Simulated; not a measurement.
Input file for the program: U-CCSD(T)/cc-pVDZ on O3 (SMILES O=[O+][O-]), 2S+1 = 3, a spin state set in the input, which need not be the lowest.

Input:
```yaml
crystal:
  periodic: [false, false, false]
  atoms:
    - {symbol: O, position_ang: [-1.16572110, -0.21006829, 0.00000000]}
    - {symbol: O, position_ang: [-0.00828840, 0.36734528, 0.00000000]}
    - {symbol: O, position_ang: [1.17400950, -0.15727700, 0.00000000]}
basis:
  gaussian:
    orbitals: cc-pVDZ
magnetization: {spin_polarized: true, initial_magnetization: 2}
correlation: {method: ccsd_t, electrons: outside_noble_gas}
scf: {omitted_lower_state_checks: [cluster_reference]}
```

The head of its log:

```
WARN dft: RAYON_NUM_THREADS=2 ignored (pool sized by the plan → 2); use --threads N
Functional definition: HF
these checks for a lower state are left out or cut short: cluster_reference
integrals: 0.02 GiB planned
395 factors; integrals over basis functions are off by at most 6.1e-4 eV
mean field: 0.08 GiB planned
mean field evaluation 1: about -6099.2920 eV, gradient 2.8e1 eV
mean field evaluation 2: about -6099.3957 eV, gradient 2.8e1 eV
mean field evaluation 4: about -6102.3305 eV, gradient 3.5e0 eV
mean field evaluation 8: about -6102.4936 eV, gradient 5.8e-1 eV
mean field evaluation 16: about -6102.5043 eV, gradient 1.3e-2 eV
mean field evaluation 32: about -6103.6188 eV, gradient 2.8e0 eV
mean field evaluation 64: about -6102.5043 eV, gradient 9.7e-7 eV
mean field evaluation 96: about -6104.0485 eV, gradient 5.2e-1 eV
mean field evaluation 128: about -6102.6500 eV, gradient 8.2e-1 eV
mean field evaluation 160: about -6102.5043 eV, gradient 2.7e-4 eV
mean field -6104.06837409 eV, -224.3203752618 hartree, gradient 2.8e-6 eV, S^2 2.017629; 9 other end points of the search recorded, 0 dependent functions left out
3 core orbitals not correlated
reference -6104.06837409 eV, -224.3203752618 hartree; 10, 8 occupied and 29, 31 virtual orbitals, 395 factors
```

Predict the final total energy.

-224.8368 hartree (reference determinant -224.3204, T1 diagnostic 0.026).
